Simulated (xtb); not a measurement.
# One shape, several levels: C4H3FO (SMILES Fc1ccco1)

We compute a comparison of 3 runs (GFN-FF, GFN2-xTB, GFN0-xTB) of C4H3FO. 

Program for the calculation: xtb 6.7.1.

## (1) Starting point

The species is C4H3FO (9 atoms), meant as a singlet with charge 0. As SMILES, `Fc1ccco1`. The shape was relaxed beforehand at GFN2-xTB.

Bond lengths: F1–C2 1.327 Å, C2–C3 1.356 Å, C3–C4 1.421 Å, C4–C5 1.358 Å, C2–O6 1.334 Å, C5–O6 1.351 Å, C3–H7 1.069 Å, C4–H8 1.070 Å, C5–H9 1.071 Å. Some angles: F1–C2–C3 130.7°, F1–C2–O6 116.6°, C3–C2–O6 112.7°, C2–C3–C4 104.3°, C3–C4–C5 106.5°, C4–C5–O6 110.6°, C2–O6–C5 105.8°, C2–C3–H7 127.5°, C4–C3–H7 128.2°, C3–C4–H8 126.4°.

## (2) Energy and gradient at GFN-FF (run 1)

input.inp reads:

```
$chrg 0
$spin 0
$end
```

struc.tmol reads:

```
$coord
      1.893598173455      2.104070200038     -3.799927431812  f
      0.867658301491      1.024072822553     -1.781894572502  c
      1.365888373701     -1.222146356031     -0.654922383012  c
     -0.342032869653     -1.320990370706      1.414238906326  c
     -1.699591330597      0.855341066611      1.343379845831  c
     -0.963588358482      2.310743877110     -0.621903198436  o
      2.738288743628     -2.597403991859     -1.208130257365  h
     -0.516019953947     -2.822999496616      2.757083959663  h
     -3.176771344955      1.581817929331      2.520138759801  h
$end
```

Run with:

```bash
$ xtb --gff --grad --input input.inp -- struc.tmol > xtb.out 2> xtb.err
```

The log of the run:

```text
* xtb version 6.7.1
[...]
         ::                     SUMMARY                     ::
         :::::::::::::::::::::::::::::::::::::::::::::::::::::
         :: total energy              -1.692610282130 Eh    ::
         :: gradient norm              0.061778401725 Eh/a0 ::
         ::.................................................::
         :: bond energy               -1.769360096200 Eh    ::
         :: angle energy               0.008642053980 Eh    ::
         :: torsion energy             0.000000149490 Eh    ::
         :: repulsion energy           0.131900229708 Eh    ::
         :: electrostat energy        -0.061740018864 Eh    ::
         :: dispersion energy         -0.003654750831 Eh    ::
         :: HB energy                  0.000000000000 Eh    ::
         :: XB energy                  0.000000000000 Eh    ::
         :: bonded atm energy          0.001602150587 Eh    ::
         :: external energy            0.000000000000 Eh    ::
         :: add. restraining           0.000000000000 Eh    ::
         :: total charge               0.000000000000 e     ::
[...]
molecular dipole:
                 x           y           z       tot (Debye)
 q only:       -0.188      -1.251       1.171       4.381
           -------------------------------------------------
          | TOTAL ENERGY               -1.692610282130 Eh   |
          | GRADIENT NORM               0.061778401725 Eh/α |
           -------------------------------------------------
########################################################################
[WARNING] Runtime exception occurred
-1- gfnff_setup: Could not read topology file.
########################################################################
[...]
```

Standard error:

```text
normal termination of xtb
```

Wall time 0.022 s (1 thread of Intel Xeon 6975P-C (Granite Rapids), shared host).

## (3) Energy and one-electron properties at GFN2-xTB (ALPB phenol) (run 2)

.CHRG reads:

```
0
```

.UHF reads:

```
0
```

geo.gen reads:

```
9 C
 F C O H
   1  1      1.00204900      1.11342600     -2.01083500
   2  2      0.45914500      0.54191600     -0.94293800
   3  2      0.72279700     -0.64673200     -0.34657000
   4  2     -0.18099600     -0.69903800      0.74838300
   5  2     -0.89938500      0.45262700      0.71088600
   6  3     -0.50990900      1.22279300     -0.32909700
   7  4      1.44904000     -1.37448700     -0.63931500
   8  4     -0.27306600     -1.49386700      1.45898600
   9  4     -1.68107500      0.83706200      1.33360000
```

Run with:

```bash
$ xtb geo.gen --vfukui --cma --dipole --alpb phenol > xtb.out
```

The log of the run:

```text
* xtb version 6.7.1
[...]
      * Solvation model:               ALPB
        Solvent                        phenol
[...]
        Solvent mass                       9.4110E+01 g/mol
[...]
          :  # basis functions                  27          :
[...]
          :  # electrons                        32          :
[...]
          :  Hamiltonian                  GFN2-xTB          :
[...]
          :  net charge                          0          :
          :  unpaired electrons                  0          :
[...]
   *** convergence criteria satisfied after 11 iterations ***
[...]
         ::                     SUMMARY                     ::
         :::::::::::::::::::::::::::::::::::::::::::::::::::::
         :: total energy             -18.876896146158 Eh    ::
         :: total w/o Gsasa/hb       -18.874107511494 Eh    ::
         :: gradient norm              0.013541735685 Eh/a0 ::
         :: HOMO-LUMO gap              4.838559150971 eV    ::
         ::.................................................::
         :: SCC energy               -19.083532104465 Eh    ::
         :: -> isotropic ES            0.024169730802 Eh    ::
         :: -> anisotropic ES         -0.000682356599 Eh    ::
         :: -> anisotropic XC         -0.000051353904 Eh    ::
         :: -> dispersion             -0.004938435118 Eh    ::
         :: -> Gsolv                  -0.007885576787 Eh    ::
         ::    -> Gelec               -0.005096942122 Eh    ::
         ::    -> Gsasa               -0.005025710852 Eh    ::
         ::    -> Ghb                 -0.000190611636 Eh    ::
         ::    -> Gshift               0.002427687824 Eh    ::
[...]
        16        2.0000           -0.4063420             -11.0571 (HOMO)
        17                         -0.2285282              -6.2186 (LUMO)
[...]
     #   Z          covCN         q      C6AA      α(0)
     1   9 F        0.785    -0.233    11.579     4.020
     2   6 C        2.990     0.278    22.311     7.748
     3   6 C        3.009    -0.087    30.158     9.008
     4   6 C        3.048    -0.060    29.453     8.901
     5   6 C        3.094     0.063    26.470     8.432
     6   8 O        1.728    -0.209    17.473     5.644
     7   1 H        0.927     0.080     1.976     2.198
     8   1 H        0.927     0.081     1.968     2.194
     9   1 H        0.926     0.087     1.911     2.162
[...]
          | TOTAL ENERGY              -18.876896146158 Eh   |
          | GRADIENT NORM               0.013541735685 Eh/α |
          | HOMO-LUMO GAP               4.838559150971 eV   |
           -------------------------------------------------
[...]
```

Standard error:

```text
normal termination of xtb
```

Run time: 0.034 s. Hardware: 1 thread of Intel Xeon 6975P-C (Granite Rapids), shared host.

Atomic charges (e):

```
atom  Mulliken
  F1    -0.233
  C2    +0.278
  C3    -0.087
  C4    -0.060
  C5    +0.063
  O6    -0.209
  H7    +0.080
  H8    +0.081
  H9    +0.087
```

## (4) Energy and gradient at GFN0-xTB (run 3)

detailed.inp reads:

```
$chrg 0
$spin 0
$end
```

start.xyz reads:

```xyz
9

F      1.00204900     1.11342600    -2.01083500
C      0.45914500     0.54191600    -0.94293800
C      0.72279700    -0.64673200    -0.34657000
C     -0.18099600    -0.69903800     0.74838300
C     -0.89938500     0.45262700     0.71088600
O     -0.50990900     1.22279300    -0.32909700
H      1.44904000    -1.37448700    -0.63931500
H     -0.27306600    -1.49386700     1.45898600
H     -1.68107500     0.83706200     1.33360000
```

Run with:

```bash
$ xtb -I detailed.inp --gfn 0 --grad -- start.xyz > start.out
```

The log of the run:

```text
* xtb version 6.7.1
[...]
          :  # basis functions                  30          :
[...]
          :  # electrons                        32          :
[...]
 Zeroth order Hamiltonian       ...        0 min,  0.000 sec ( 14.177%)
[...]
         ::                     SUMMARY                     ::
         :::::::::::::::::::::::::::::::::::::::::::::::::::::
         :: total energy             -17.195982792161 Eh    ::
         :: gradient norm              0.031277700095 Eh/a0 ::
         :: HOMO-LUMO gap              4.442851351583 eV    ::
         ::.................................................::
         :: H0 energy                -17.323309149698 Eh    ::
         :: repulsion energy           0.211267323991 Eh    ::
         :: electrostat energy        -0.045676890928 Eh    ::
         :: -> Gsolv                   0.000000000000 Eh    ::
         ::    -> Gsasa                0.000000000000 Eh    ::
         ::    -> Gshift               0.000000000000 Eh    ::
         :: dispersion energy         -0.002317872986 Eh    ::
         :: short-range corr.         -0.035946202542 Eh    ::
         :: add. restraining           0.000000000000 Eh    ::
         :: total charge              -0.000000000000 e     ::
         :::::::::::::::::::::::::::::::::::::::::::::::::::::
[...]
        16        2.0000           -0.3954711             -10.7613 (HOMO)
        17                         -0.2321994              -6.3185 (LUMO)
[...]
     #   Z          covCN         q      C6AA      α(0)
     1   9 F        0.785    -0.249    11.800     3.957
     2   6 C        2.990     0.499    19.793     7.275
     3   6 C        3.009    -0.244    36.407     9.867
     4   6 C        3.048    -0.123    32.728     9.354
     5   6 C        3.094     0.117    26.677     8.440
     6   8 O        1.728    -0.364    19.975     6.047
     7   1 H        0.927     0.150     1.389     1.843
     8   1 H        0.927     0.123     1.587     1.970
     9   1 H        0.926     0.091     1.873     2.140
[...]
          | TOTAL ENERGY              -17.195982792161 Eh   |
          | GRADIENT NORM               0.031277700095 Eh/α |
          | HOMO-LUMO GAP               4.442851351583 eV   |
           -------------------------------------------------
[...]
```

Standard error:

```text
normal termination of xtb
```

It took 0.03 s on 1 thread of Intel Xeon 6975P-C (Granite Rapids), shared host.

## (5) Overview of the runs

```
run                   level        task  energy (Eh)  dipole moment (D)  dispersion energy (kJ/mol)  largest force (eV/Å)  wall time
  1                  GFN-FF    gradient    -1.692610               4.38                       -9.60                 1.582    0.022 s
  2  GFN2-xTB (ALPB phenol)  properties   -18.876896               2.84                      -12.97                     –    0.034 s
  3                GFN0-xTB    gradient   -17.195983               1.87                       -6.09                 0.886     0.03 s
```

## (6) Outcome

| quantity | value |
| --- | --- |
| run 3: total energy | -17.19598 Eh |
| run 3: dipole moment | 1.87 D |
| run 3: HOMO energy | -10.76 eV |
| run 3: LUMO energy | -6.32 eV |
| run 3: HOMO–LUMO gap | 4.44 eV |
| run 3: dispersion energy | -6.09 kJ/mol |
| run 3: largest force on an atom | 0.886 eV/Å |
| run 3: mean polarisability (D4 model) | 50.9 bohr³ |

In words: The dipole moment runs from 1.87 D (GFN0-xTB) to 4.38 D (GFN-FF). All runs together took 0.086 s, the longest 0.034 s.
